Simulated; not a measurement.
Input file:

```yaml
crystal:
  periodic: [false, false, false]
  atoms:
    - {symbol: Si, position_ang: [-1.089987, -0.002998, -0.003992]}
    - {symbol: Si, position_ang: [1.085339, 0.014849, 0.007812]}
    - {symbol: H, position_ang: [-1.700124, 1.366006, 0.008097]}
    - {symbol: H, position_ang: [-1.608619, -0.789534, 1.221468]}
    - {symbol: H, position_ang: [-1.711522, -0.793559, -1.297895]}
    - {symbol: H, position_ang: [1.797422, -1.464768, -0.074748]}
    - {symbol: H, position_ang: [1.650794, 0.590703, 1.176635]}
    - {symbol: H, position_ang: [1.701581, 0.760936, -1.139986]}
basis:
  gaussian: {orbitals: cc-pVDZ}
correlation: {active_space: {ras: {orbitals: [7, 0, 49], electrons: 14, max_holes: 2, max_particles: 2}, fixed_orbitals: true}}
scf: {lower_state_search: off}
output: {forces: true}
```

```sh
$ dft run in.yaml --threads 1 --pin off --events-out ev --progress --plain --max-ram 2393MiB
```

Log:

```
these checks for a lower state are left out or cut short: starts, cluster_reference, orbital_swaps, neighbouring_geometries, increment
622 factors; integrals over basis functions are off by at most 1.1e-3 eV
mean field evaluation 1: about -15817.2442 eV, gradient 1.3e1 eV
mean field evaluation 2: about -15817.2732 eV, gradient 1.3e1 eV
mean field evaluation 4: about -15818.2794 eV, gradient 6.8e-1 eV
mean field evaluation 8: about -15818.2816 eV, gradient 4.2e-4 eV
mean field -15818.28157383 eV, -581.3111258217 hartree, gradient 1.7e-6 eV, S^2 0.000000; 0 other end points of the search recorded, 0 dependent functions left out
reference -15818.28157383 eV, -581.3111258217 hartree; 17, 17 occupied and 49, 49 virtual orbitals, 622 factors
state -15824.86003716 eV, -581.5528798903 hartree
the calculation of the forces begins
Total energy: -15824.86003716 eV, -581.5528798903 hartree
Atom 0 at    -1.089987    -0.002998    -0.003992 Å, force    -4.154882    -1.537210    -0.830913 eV/Å
Atom 1 at     1.085339     0.014849     0.007812 Å, force     3.884348    -2.181869    -1.508771 eV/Å
Atom 2 at    -1.700124     1.366006     0.008097 Å, force     0.171072    -0.153283     0.027124 eV/Å
Atom 3 at    -1.608619    -0.789534     1.221468 Å, force     0.321957     0.539632    -0.668402 eV/Å
Atom 4 at    -1.711522    -0.793559    -1.297895 Å, force     0.879329     1.013192     1.520058 eV/Å
Atom 5 at     1.797422    -1.464768    -0.074748 Å, force    -1.161822     1.683828     0.087271 eV/Å
Atom 6 at     1.650794     0.590703     1.176635 Å, force     0.346974     0.668672     1.324963 eV/Å
Atom 7 at     1.701581     0.760936    -1.139986 Å, force    -0.286976    -0.032961     0.048670 eV/Å
Dipole moment:    -0.037996     0.091520     0.039089 e Å
Checks for a lower state left out: starts, cluster_reference, orbital_swaps, neighbouring_geometries, increment
```

Forces (eV/Å):
```
Si  -4.155 -1.537 -0.831
Si   3.884 -2.182 -1.509
H    0.171 -0.153  0.027
H    0.322  0.540 -0.668
H    0.879  1.013  1.520
H   -1.162  1.684  0.087
H    0.347  0.669  1.325
H   -0.287 -0.033  0.049
```

Ran on 1 thread of Arm Neoverse V1, shared host: 9.5 s wall, 0.48 GiB peak host memory.
